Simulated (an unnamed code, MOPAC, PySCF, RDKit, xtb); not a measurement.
Complex: C2H4 (SMILES C=C) (first 6 atoms) with C2H2 (SMILES C#C); geometry from B3LYP-D3(BJ)/def2-TZVP, rigid monomers moved along the line of their centres of mass till C2···H9 is 2.51 Å.
(charge 0, multiplicity 1):
```xyz
10

C     -0.717    -0.188    -0.118
C      0.604    -0.087    -0.162
H     -1.357     0.685    -0.164
H     -1.213    -1.148    -0.036
H      1.243    -0.960    -0.117
H      1.099     0.873    -0.245
C      0.055     0.135     3.339
C      0.098     0.234     4.531
H      0.018     0.047     2.277
H      0.136     0.321     5.589
```

Monomers are frozen at their geometry in the pair; levels with a basis set take the counterpoise correction. Rows marked so take none. RDKit's UFF carries no charges.

Frozen-core correlation. CBS(a, b) extrapolates the correlation energy as X⁻³ and adds the Hartree–Fock energy of set b. Rows in 6-31G* carry no dispersion term and start afresh at each structure (6-31G* with six Cartesian d functions). The state that PM3 reach isn't checked.

Codes used: the unnamed code with Gaussian orbitals; MOPAC for PM3 (differences of heats of formation); PySCF for 6-31G* rows, the dispersion terms; RDKit for the force fields; xtb for the GFN methods. Each number belongs to the level named beside it.

| level | interaction energy (kcal/mol) |
|---|---|
| UFF | 1.88 |
| PM3 | -1.21 |
| GFN2-xTB | -1.31 |
| HF/6-31G* (no counterpoise) | 0.03 |
| PBE-D4/def2-TZVPPD | -1.40 |
| r2SCAN-D4/def2-TZVPPD | -1.03 |
| PBE0/def2-TZVPPD | -0.60 |
| CCSD/aug-cc-pVDZ | -0.17 |
| MP2/CBS(aug-cc-pVDZ, aug-cc-pVTZ) + ΔCCSD(T)/aug-cc-pVDZ | (withheld) |

Question: Complete the blanks.

Answer: 
- MP2/CBS(aug-cc-pVDZ, aug-cc-pVTZ) + ΔCCSD(T)/aug-cc-pVDZ, interaction energy (kcal/mol): -0.98
